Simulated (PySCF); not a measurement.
An unknown is described by computed data only.

Elements present: C, H and N. Monoisotopic mass: 70.0531 u.

* 13C NMR: chemical shifts (computed TMS as zero) by class: 178.5 (1 C), 26.0 (1 C), 25.6 (1 C) ppm [GIAO HF/pcSseg-2]
* Polarisability: 49.6 au [wB97X-D/def2-SVPD]
* Valence photoelectron: vertical ionisation energy: 9.92 eV [ΔSCF wB97X-D/def2-SVPD]
* 1H NMR: chemical shifts (computed TMS as zero) by class: 10.50 (1 H), 7.91 (1 H), 2.08 (1 H), 1.68 (1 H), 1.18 (1 H), -0.21 (1 H) ppm [GIAO HF/pcSseg-2]
* Triplet: lowest triplet excitation (Tamm–Dancoff): 4.55 eV [TDA wB97X-D/def2-SVPD]
* UV, strongest line: among the 10 lowest singlet transitions: S5 at 8.00 eV (155 nm, f = 0.111) [TDDFT wB97X-D/def2-SVPD]
* Dipole: 4.09 D [wB97X-D/def2-SVPD]
* Rotational structure: rotational constants A, B, C: 12.302, 4.020, 3.708 GHz [PBE0-D3(BJ)/def2-SVP]

Gas-phase values; electronic properties from PySCF, density fitting. Levels stand in brackets. Geometry: PBE0-D3(BJ)/def2-SVP, one conformer, isolated molecule. NMR classes are plain means over equivalent atoms (diastereotopic ones count apart unless rotation or inversion swaps them), as if these changed places fast.

Problem. Which formula fits the mass and the elements?

Solution. C3H6N2 (calculated 70.0531). No other formula that holds each of these elements comes within 0.0003 u with a fitting electron parity and a possible valence count.

Problem. Propose a structure and show how it fits.

Solution. Numbering: `[H]/[N:1]=[CH:2]\[C@@H:3]1[CH2:4][NH:5]1`. Its formula, C3H6N2, gives 2 degrees of unsaturation: 1 ring and 1 π bond in the structure found. 3 carbons fall into 3 classes; from least to most shielded: imine carbon [C2] (178.5 ppm), ring sp3 carbon bound to nitrogen [C3] (26.0 ppm), ring sp3 carbon bound to nitrogen [C4] (25.6 ppm). Hydrogen classes from least to most shielded: 1 H on an imine nitrogen, N1 (10.50 ppm), 1 H on an imine carbon, C2 (7.91 ppm), 1 H on an sp3 carbon bound to nitrogen, C3 (2.08 ppm), 1 H on an sp3 carbon bound to nitrogen, C4 (1.68 ppm), 1 H on an sp3 carbon bound to nitrogen, C4 (1.18 ppm), 1 H on a secondary amine nitrogen, N5 (-0.21 ppm). The first electron is taken from the HOMO, whose largest Löwdin shares are 0.59 on the imine nitrogen, 0.14 on the imine carbon, 0.09 on an sp3 carbon bound to nitrogen and 0.08 on an N–H hydrogen. The optimised geometry has point group C1 and is an asymmetric top. Structure: `[H]/N=C\[C@@H]1CN1`. Computed isomers that give other values at the same levels: `C=N/C=N/C` (rotational constant A: 21.581 GHz; this holds for the one conformer computed); `[H]/N=C\CN=C` (rotational constant A: 13.978 GHz; this holds for the one conformer computed); `CN(C)C#N` (rotational constant A: 8.978 GHz; this holds for the one conformer computed). The assignments are read from this structure; whether some other isomer fits the data as well wasn't checked. The mirror image fits equally.

Shape of the structure used: `[H]/[N:1]=[CH:2]\[C@@H:3]1[CH2:4][NH:5]1`: N1–C2–C3–C4 67°.

Wall time of the runs with 11 atoms in the input: HF/pcSseg-2 NMR shielding, 12 s; PBE0-D3(BJ)/def2-SVP geometry optimisation (4 runs), 20 to 31 s each; TDDFT wB97X-D/def2-SVPD, 73 s. They ran on one thread of Arm Neoverse V1 or Arm Neoverse V2 (where recorded). The times give a sense of scale, and aren't a controlled comparison. Some hosts were shared, so the times are rough.
